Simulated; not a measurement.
Results of LDA (PAW) for K3Sb (Fm-3m, No. 225; structure not from a measured cell).

Run with plane-wave cutoff 520 eV, 8×8×8 k mesh, Fermi–Dirac smearing 0.01 eV, scalar-relativistic PAW data made under PBE.

Cell (relaxed with PBEsol):

K3Sb is taken in the cubic space group Fm-3m (No. 225), Pearson symbol cF16. Cell: a = 8.389 Å, b = 8.389 Å, c = 8.389 Å, α = 90.00°, β = 90.00°, γ = 90.00°. K1 on 4b sees 6 Sb at 4.194 Å (octahedral). K2 on 8c sees 4 Sb at 3.632 Å (tetrahedral). Sb on 4a is coordinated by 8 K at 3.632 Å and 6 K at 4.194 Å. (Neighbours: up to the widest gap in distance over summed covalent radii, below 1.35, at either atom; cation-cation and far metal-metal contacts left out.)
(The calculation used a cell of 4 atoms; values per cell refer to that cell.)

### Question
Predict the band gap.

### Answer

- band gap = 0.69 eV

Note: cell and atoms aren't relaxed at this level (pressure -1.1 GPa).

Spin–orbit coupling is not included; with these elements it can move the gap by several tenths of an eV or more.

Static lattice: no zero-point or thermal effects.
